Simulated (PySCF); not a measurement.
## Computed data sheet: tert-pentyl-alcohol (`CCC(C)(C)O`)

Compound: tert-pentyl-alcohol, C5H12O.
Numbering: `[CH3:1][CH2:2][C:3]([CH3:4])([CH3:5])[OH:6]` (hydrogens: H7, H8, H9 on C1; H10, H11 on C2; H12, H13, H14 on C4; H15, H16, H17 on C5; H18 on O6)

Structure used (PBE0-D3(BJ)/def2-TZVP), in Å, numbered top down from 1:
```xyz
18
C5H12O angstrom
C      1.6767   -1.1200    0.5159
C      0.5088   -0.2373    0.9173
C     -0.2662    0.3801   -0.2518
C     -0.8135   -0.6775   -1.1924
C     -1.3961    1.2475    0.2852
O      0.6069    1.1765   -1.0513
H      1.3409   -2.0410    0.0350
H      2.2666   -1.4041    1.3899
H      2.3331   -0.5979   -0.1830
H      0.8719    0.5880    1.5434
H     -0.1930   -0.8001    1.5422
H     -0.0011   -1.2330   -1.6619
H     -1.3998   -0.2052   -1.9827
H     -1.4541   -1.3792   -0.6542
H     -1.0040    2.0285    0.9446
H     -1.9265    1.7282   -0.5390
H     -2.1108    0.6550    0.8612
H      0.9359    1.8954   -0.5039
```

Some functional groups and rings: alcohol.

**PBE0-D3(BJ)/def2-TZVP geometry optimisation, gas phase (PySCF)**

- Point group: C1
- Rotational constants A, B, C: 4.574, 2.627, 2.559 GHz

PBE0/pcSseg-2 ground state and GIAO shieldings, non-relativistic (PySCF):

- Dipole moment: 1.54 D
- HOMO energy: -7.74 eV
- LUMO energy: 0.38 eV
- HOMO–LUMO gap: 8.12 eV
- Lowest Hirshfeld atomic charge: -0.22 e on O6
- Highest Hirshfeld atomic charge: +0.16 e on H18
- 13C chemical shifts (computed TMS as zero) by class: 74.3 (C3), 42.4 (C2), 31.1 (C4/C5), 9.5 (C1) ppm
- 1H chemical shifts (computed TMS as zero) by class: 1.36 (H10/H11), 1.11 (H12/H13/H14/H15/H16/H17), 1.01 (H7/H8/H9), -0.51 (H18) ppm
- Isotropic shieldings of nuclei other than C and H, by class: 246 (O6) ppm
- Mayer bond orders between heavy atoms: C1–C2 0.97, C2–C3 0.99, C3–C4 0.95, C3–C5 1.00, C3–O6 0.89

Monoisotopic mass from the formula: 88.0888 u.

 With B = h/(8π²I), that is 505.379 GHz u Å² over I, the principal moments of inertia are 110.5, 192.4 and 197.5 u Å² (most abundant isotopes). The rotational constants make it an asymmetric top with κ = (2B − A − C)/(A − C) = -0.93, nearer the prolate limit (−1). In atomic units the dipole is 0.61 e·bohr (1 au = 2.5417 D).

Geometry: PBE0-D3(BJ)/def2-TZVP, one conformer, isolated molecule. NMR classes are plain means over equivalent atoms (diastereotopic ones count apart unless rotation or inversion swaps them), as if these changed places fast; in this geometry the members of some classes differ.

Wall times with 18 atoms in the input: PBE0/pcSseg-2 NMR shielding, 95 s; PBE0-D3(BJ)/def2-TZVP geometry optimisation, 5.4 min. They ran on 2 threads of AMD EPYC. This isn't a like-for-like benchmark. The hosts were shared, so the times are rough.
